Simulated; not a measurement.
A geometry optimisation was started from the structure below. PH2, start shape: bent 150.

```xyz
3

P      0.0000     0.0000    -0.2424
H      1.3569     0.0000     0.1212
H     -1.3569     0.0000     0.1212
```
Charge 0, spin multiplicity 2.

Calculation: frozen-core CCSD(T)/def2-TZVP, unrestricted as run.

After 7 energy evaluations the energy has fallen by 191.5 kJ/mol and the intended bonds are there, in a shape that is bent, 92°. The end point (C2v): minimum.

Final geometry:
```xyz
3

P      0.0000     0.0000    -0.6582
H      1.0231     0.0000     0.3291
H     -1.0231     0.0000     0.3291
```

At the end point <S²> of the reference = 0.77. Bonds are judged by distance (1.2 times the sum of covalent radii, 1.32 for bridging hydrogen, 1.5 where pieces are held stiffly; atoms across a flat four-ring of two O, N, S or halogen bridges, and doubly bridged s-block atoms, are not joined).
